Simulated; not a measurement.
Two members of one family (Series MgX2), computed with an electronic-structure code in the gas phase. The two geometries come from different levels. Binding counts from free atoms in the multiplicity of their measured ground term, without zero-point energy. The structures are stationary points that may keep the symmetry of their start.

First: Mg(SiH3)2 (singlet, charge 0, r2SCAN-D4/def2-TZVP geometry).

```xyz
9

Mg   -0.027    0.004    0.011
Si    0.043   -2.372    1.030
H     0.912   -2.465    2.242
H     0.575   -3.398    0.080
H    -1.296   -2.882    1.459
Si   -0.050    2.373   -1.026
H    -0.676    3.405   -0.144
H    -0.800    2.444   -2.317
H     1.319    2.890   -1.334
```

```
            level  HOMO (eV)  LUMO (eV)  gap (eV)  binding per atom (eV)
  PBE-D4/def2-SVP      -5.64      -1.94      3.69                   2.55
 B97M-V/def2-TZVP      -5.87      -2.04      3.83                   2.61
   B3LYP-D4/6-31G      -6.45      -1.37      5.08                   2.43
 PBE0-D4/def2-SVP      -6.61      -1.33      5.28                   2.55
PBE0-D4/def2-TZVP      -6.58      -1.36      5.22                   2.56
```

Second: MgMe2 (singlet, charge 0, B3LYP-D4/def2-TZVP geometry).

Cartesian coordinates in Å:
```
Mg 0.001 0.002 -0.005
C 0.167 1.943 0.764
H -0.689 2.565 0.488
H 1.065 2.450 0.399
H 0.223 1.942 1.857
C -0.167 -1.942 -0.765
H -1.017 -2.477 -0.329
H 0.728 -2.538 -0.559
H -0.311 -1.945 -1.850
```

Task: What does the change do? Estimate second minus first.

Result: 
```json
{"level": "PBE-D4/def2-SVP", "Δ HOMO (eV)": "0.40", "Δ LUMO (eV)": "0.99", "Δ gap (eV)": "0.59", "Δ binding per atom (eV)": "0.90"}
{"level": "B97M-V/def2-TZVP", "Δ HOMO (eV)": "0.31", "Δ LUMO (eV)": "0.89", "Δ gap (eV)": "0.57", "Δ binding per atom (eV)": "0.80"}
{"level": "B3LYP-D4/6-31G", "Δ HOMO (eV)": "0.47", "Δ LUMO (eV)": "1.02", "Δ gap (eV)": "0.55", "Δ binding per atom (eV)": "0.94"}
{"level": "PBE0-D4/def2-SVP", "Δ HOMO (eV)": "0.16", "Δ LUMO (eV)": "0.99", "Δ gap (eV)": "0.83", "Δ binding per atom (eV)": "0.87"}
{"level": "PBE0-D4/def2-TZVP", "Δ HOMO (eV)": "0.13", "Δ LUMO (eV)": "0.85", "Δ gap (eV)": "0.71", "Δ binding per atom (eV)": "0.85"}
```

Wall time of the runs with 9 atoms in the input: B3LYP-D4/6-31G single point (2 runs), 0.5 to 0.66 s each; PBE-D4/def2-SVP single point (2 runs), 0.5 to 0.71 s each; PBE0-D4/def2-SVP single point (2 runs), 0.7 s each; PBE0-D4/def2-TZVP single point (6 runs), 1.3 to 7.5 s each; B97M-V/def2-TZVP single point (2 runs), 2.6 to 2.8 s each; B3LYP-D4/def2-TZVP relaxation, 3.7 s; r2SCAN-D4/def2-TZVP relaxation, 4.6 s. They ran on 4 threads of AMD EPYC 7B13 or Intel Xeon at 2.7 GHz. The times give a sense of scale, and aren't a controlled comparison. The hosts were shared, so the times are rough. The program was a development build.
